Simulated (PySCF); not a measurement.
Isomers of C5H8S, mass 100.035 u with the commonest isotopes. Method: CAM-B3LYP/def2-SVPD in PySCF (dipole) on a GFN2-xTB geometry, gas phase. One conformer each, none proved a minimum here; rigid rotors.

Question: Order these by dipole moment, smallest first.
A. `S=C1CC[C@H]1C`
B. `[CH2:1]=[C:2]1[CH2:3][CH:4]([SH:5])[CH2:6]1` with C3–C4–S5–H -52°
C. `[CH3:1][CH2:2][C:3]([CH3:4])=[C:5]=[S:6]` with C1–C2–C3–C4 -81°
D. `[CH3:1][CH2:2][CH2:3][CH:4]=[C:5]=[S:6]` with C1–C2–C3–C4 -65°, C2–C3–C4–C5 113°

Answer: B (1.37 D), D (1.91 D), C (2.21 D), A (2.97 D).

Question: Order these by out-of-plane moment Σ m c² = (Ia + Ib − Ic)/2, largest first.
A. `[CH3:1][CH2:2][CH2:3][CH:4]=[C:5]=[S:6]` with C1–C2–C3–C4 -65°, C2–C3–C4–C5 113°
B. `[CH2:1]=[C:2]1[CH2:3][CH:4]([SH:5])[CH2:6]1` with C3–C4–S5–H -52°
C. `[CH:1]1=[CH:2][S:3][CH2:4][CH2:5][CH2:6]1` with C1–C2–S3–C4 -9°, C2–S3–C4–C5 42°, S3–C4–C5–C6 -68°, C4–C5–C6–C1 55°
D. `[CH3:1][CH2:2][C:3]([CH3:4])=[C:5]=[S:6]` with C1–C2–C3–C4 -81°
E. `C[C@@H]1CCC1=S`
F. `[CH:1]#[C:2][CH2:3][S:4][CH2:5][CH3:6]` with C2–C3–S4–C5 -57°, C3–S4–C5–C6 -74°

Answer: F (32.01 u·Å²), B (18.43 u·Å²), D (16.89 u·Å²), A (14.38 u·Å²), E (11.98 u·Å²), C (9.50 u·Å²).

Question: Order these by rotational constant A, largest first.
A. `[CH:1]1=[CH:2][S:3][CH2:4][CH2:5][CH2:6]1` with C1–C2–S3–C4 -9°, C2–S3–C4–C5 42°, S3–C4–C5–C6 -68°, C4–C5–C6–C1 55°
B. `[CH:1]#[C:2][CH2:3][S:4][CH2:5][CH3:6]` with C2–C3–S4–C5 -57°, C3–S4–C5–C6 -74° (propargyl ethyl sulfide)
C. `[CH3:1][CH2:2][C:3]([CH3:4])=[C:5]=[S:6]` with C1–C2–C3–C4 -81°
D. `[CH2:1]=[C:2]1[CH2:3][CH:4]([SH:5])[CH2:6]1` with C3–C4–S5–H -52°
E. `[CH3:1][CH2:2][CH2:3][CH:4]=[C:5]=[S:6]` with C1–C2–C3–C4 -65°, C2–C3–C4–C5 113°

Answer: D (8327 MHz), E (6462 MHz), C (4748 MHz), A (4470 MHz), B (4138 MHz).

```csv
SMILES,point group,Ia (u·Å²),Ib (u·Å²),Ic (u·Å²),κ,μa (D),μb (D),μc (D)
CCCC=C=S,C1,78.21,391.39,440.83,-0.95,1.80,0.62,0.19
C1=CSCCC1,C1,113.05,160.37,254.41,-0.06,1.65,0.67,0.27
C=C1CC(S)C1,Cs,60.69,314.67,338.50,-0.97,1.36,0.00,0.18
C[C@@H]1CCC1=S,C1,113.60,209.61,299.24,-0.48,2.90,0.63,0.16
CCC(C)=C=S,C1,106.44,320.84,393.49,-0.83,2.15,0.49,0.13
C#CCSCC,C1,122.12,258.15,316.25,-0.72,0.01,1.36,0.54
```

Time and hardware: 6 timed runs behind this (TDDFT CAM-B3LYP/def2-SVPD; inputs of 14 atoms) needed 27 to 92 s of wall time each (median 35 s), on one thread of various Arm Neoverse and Intel Xeon processors (where recorded). Some hosts were shared with other jobs, which can slow a run.
